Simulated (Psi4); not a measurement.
# C2H2S (ethenethione) at SVWN5/def2-TZVP

What is the vertical ionisation energy of C2H2S (ethenethione) at SVWN5/def2-TZVP? 

Program for the calculation: Psi4 1.11.

1 further run of the same task is left out (set aside as unsound or not needed).

## Step 1: The molecule

The species is C2H2S (5 atoms), meant as a singlet with charge 0. SMILES: `C=C=S`. The shape is that of a PBE0-D4/def2-TZVP optimisation.

Bond lengths: C1–C2 1.303 Å, C2–S3 1.551 Å, C1–H4 1.084 Å, C1–H5 1.084 Å. Angles: C1–C2–S3 180.0°, C2–C1–H4 120.5°, C2–C1–H5 120.5°, H4–C1–H5 118.9°.

## Step 2: Energy and forces at SVWN5/def2-TZVP

Contents of c2h2s.inp:

```
memory 2200 mb

molecule m {
  0 1
  C      0.548210    -0.249340     0.104130
  C     -0.620590     0.282310    -0.117960
  S     -2.011740     0.915010    -0.382210
  H      1.399960     0.016540    -0.510810
  H      0.684170    -0.964520     0.906870
  symmetry c1
}

set basis def2-TZVP
set reference rks
set puream true
set e_convergence 1e-09
set d_convergence 1e-08
set scf_type pk
set dft_radial_points 99
set dft_spherical_points 590

gradient("scf", dft_functional={"name": "SVWN5", "x_functionals": {"LDA_X": {}}, "c_functionals": {"LDA_C_VWN": {}}})
print_variables()
```

Run with:

```bash
psi4 -i c2h2s.inp -o c2h2s.out -n 1
```

c2h2s.out, shortened:

```text
[...]
  Running in c1 symmetry.
[...]
  Nuclear repulsion =   79.173432669101587
[...]
  Multiplicity = 1
[...]
  Nalpha       = 15
  Nbeta        = 15
[...]
    Number of basis functions: 111
[...]
   @RKS iter   1:  -472.70046840081329    4.63622e-01   1.14152e-02 DIIS/ADIIS
[...]
   @RKS iter  12:  -473.51453583423137   -3.30829e-11   4.33278e-09 DIIS
[...]
    Orbital Energies [Eh]
    ---------------------
    Doubly Occupied:
       1A    -87.727969     2A     -9.864808     3A     -9.793009
       4A     -7.656184     5A     -5.709819     6A     -5.709374
       7A     -5.702619     8A     -0.758744     9A     -0.670957
      10A     -0.473579    11A     -0.422663    12A     -0.396280
      13A     -0.330212    14A     -0.297616    15A     -0.209258
[...]
  @RKS Final Energy:  -473.51453583423137
   => Energetics <=
    Nuclear Repulsion Energy =             79.1734326691015866
    One-Electron Energy =                -810.0786061532237454
    Two-Electron Energy =                 292.4642571743836470
    DFT Exchange-Correlation Energy =     -35.0736195244928268
    Empirical Dispersion Energy =           0.0000000000000000
    VV10 Nonlocal Energy =                  0.0000000000000000
    Total Energy =                       -473.5145358342313671
[...]
 Multipole Moments:
 ------------------------------------------------------------------------------------
     Multipole            Electronic (a.u.)      Nuclear  (a.u.)        Total (a.u.)
 ------------------------------------------------------------------------------------
 L = 1.  Multiply by 2.5417464519 to convert [e a0] to [Debye]
 Dipole X            :         -3.6290482            3.9692662            0.3402180
 Dipole Y            :          1.6506731           -1.8054212           -0.1547481
 Dipole Z            :         -0.6895632            0.7542382            0.0646750
 Magnitude           :                                                    0.3793127
[...]
  -Total Gradient:
     Atom            X                  Y                   Z
    ------   -----------------  -----------------  -----------------
       1        0.006754832178    -0.003067040906     0.001274432053
       2        0.000664449458    -0.000300625823     0.000125414729
       3       -0.000095129385     0.000041575077    -0.000016123608
       4       -0.005838794704    -0.001320218027     0.003619137635
       5       -0.001485031210     0.004646161244    -0.005002798625
[...]
```

It took 23 s on 1 thread of Intel Xeon Platinum 8488C (Sapphire Rapids), shared host; peak memory 0.71 GiB.

## Step 3: The doublet cation: the energy at USVWN5/def2-TZVP

Contents of c2h2s.py:

```python
import psi4

psi4.set_memory('2200 MB')
psi4.set_num_threads(1)
psi4.set_output_file('c2h2s.out', False)

m = psi4.geometry("""
1 2
C      0.548210    -0.249340     0.104130
C     -0.620590     0.282310    -0.117960
S     -2.011740     0.915010    -0.382210
H      1.399960     0.016540    -0.510810
H      0.684170    -0.964520     0.906870
symmetry c1
no_reorient
no_com
""")

psi4.set_options({
    'basis': 'def2-TZVP',
    'reference': 'uks',
    'puream': True,
    'e_convergence': 1e-09,
    'd_convergence': 1e-08,
    'scf_type': 'pk',
    'dft_radial_points': 99,
    'dft_spherical_points': 590,
    'maxiter': 100,
})

e_tot, wfn = psi4.energy('scf', dft_functional={"name": "SVWN5", "x_functionals": {"LDA_X": {}}, "c_functionals": {"LDA_C_VWN": {}}}, return_wfn=True)
psi4.oeprop(wfn, 'QUADRUPOLE', 'MAYER_INDICES', 'LOWDIN_CHARGES', title='SCF')
print(f'total energy {e_tot:.8f} hartree = {e_tot * 27.211386:.5f} eV')
```

Run with:

```bash
python c2h2s.py
```

c2h2s.out, shortened:

```text
[...]
  Running in c1 symmetry.
[...]
  Nuclear repulsion =   79.173432669101587
[...]
  Multiplicity = 2
[...]
  Nalpha       = 15
  Nbeta        = 14
[...]
    Number of basis functions: 111
[...]
   @UKS iter   1:  -472.52643563085246    6.37655e-01   9.89565e-03 DIIS/ADIIS
[...]
   @UKS iter  13:  -473.18036639559278   -2.41585e-11   6.41374e-09 DIIS
[...]
   @S^2 Observed:                7.551703364E-01
[...]
  @UKS Final Energy:  -473.18036639559278
   => Energetics <=
    Nuclear Repulsion Energy =             79.1734326691015866
    One-Electron Energy =                -801.7268639847845861
    Two-Electron Energy =                 284.1383321833255309
    DFT Exchange-Correlation Energy =     -34.7652672632352875
    Empirical Dispersion Energy =           0.0000000000000000
    VV10 Nonlocal Energy =                  0.0000000000000000
    Total Energy =                       -473.1803663955927846
[...]
 Multipole Moments:
 ------------------------------------------------------------------------------------
     Multipole            Electronic (a.u.)      Nuclear  (a.u.)        Total (a.u.)
 ------------------------------------------------------------------------------------
 L = 1.  Multiply by 2.5417464519 to convert [e a0] to [Debye]
 Dipole X            :         56.5430310          -57.7084375           -1.1654066
 Dipole Y            :        -25.7182331           26.2482959            0.5300628
 Dipole Z            :         10.7433230          -10.9647201           -0.2213972
 Magnitude           :                                                    1.2992905
 L = 2.  Multiply by 1.3450342976 to convert [e a0^2] to [Debye ang]
 Quadrupole XX       :       -260.5374636          254.6009909           -5.9364727
 Quadrupole XY       :        109.7726159         -114.1322049           -4.3595890
[...]
```

On the terminal:

```text
total energy -473.18036640 hartree = -12875.89360 eV
```

Run time: 23 s. Hardware: 1 thread of Intel Xeon Platinum 8488C (Sapphire Rapids), shared host; peak memory 0.71 GiB.

## Step 4: Outcome

At SVWN5/def2-TZVP:

```
                                          quantity          value
                       singlet C2H2S: total energy  -473.51454 Eh
                      singlet C2H2S: dipole moment         0.96 D
                        singlet C2H2S: HOMO energy       -5.69 eV
                        singlet C2H2S: LUMO energy       -3.25 eV
                      singlet C2H2S: HOMO–LUMO gap        2.44 eV
           singlet C2H2S: largest force on an atom     0.387 eV/Å
                      doublet cation: total energy  -473.18037 Eh
doublet cation: HOMO energy (highest over α and β)      -13.47 eV
 doublet cation: LUMO energy (lowest over α and β)      -12.53 eV
                              doublet cation: ⟨S²⟩          0.755
vertical ionisation energy (to the doublet cation)       9.093 eV
```

In words: Removing an electron at fixed nuclei costs 9.09 eV (877 kJ/mol). The largest force (singlet C2H2S) is 0.39 eV/Å: the shape isn't a stationary point for this species at this level. The negative HOMO energy of the first species, 5.69 eV, lies 3.40 eV below that difference.
